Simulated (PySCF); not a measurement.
A species of formula C4H9P has this rotational fingerprint, computed with PySCF, PBE0-D3(BJ)/def2-SVP geometry optimisation, gas phase:

* Rotational constants: A = 5421, B = 3070, C = 2372 MHz
* Dipole components: |μa| = 0.10 D, |μb| = 0.12 D, |μc| = 1.17 D
* Inertial defect: -44.75 u·Å²
* κ: -0.54

Question: Which structure is it? (One computed conformer of each.)
A. `[CH2:1]=[CH:2][P:3]([CH3:4])[CH3:5]` with C1–C2–P3–C4 19°
B. `[CH3:1][CH2:2][P:3]1[CH2:4][CH2:5]1` with C1–C2–P3–C4 -94°
C. `[H]/[P:5]=[C:3](\[CH2:2][CH3:1])[CH3:4]` with C1–C2–C3–C4 70°

Answer: A. It is C=CP(C)C, an asymmetric top, point group C1. The candidates at the same level (rigid rotor, commonest isotopes):

```tsv
SMILES	A (MHz)	B (MHz)	C (MHz)	μa (D)	μb (D)	μc (D)	Δ (u·Å²)	point group	rotor
[H]/P=C(/C)CC	5826	2589	2011	1.87	0.33	0.36	-30.60	C1	asymmetric top
C=CP(C)C	5421	3070	2372	0.10	0.12	1.17	-44.75	C1	asymmetric top
CCP1CC1	8288	2495	2414	0.22	0.76	1.01	-54.16	C1	near-prolate asymmetric top
```

`[H]/P=C(/C)CC` has B 16 % too low; `CCP1CC1` has A 53 % too high. No structure here is proved a minimum.

Cost: 3 timed runs behind this (PBE0-D3(BJ)/def2-SVP geometry optimisation; inputs of 14 atoms) took 37 to 59 s of wall time each, on one thread of various Arm Neoverse and Intel Xeon processors. The hosts were shared with other jobs, which can slow a run.
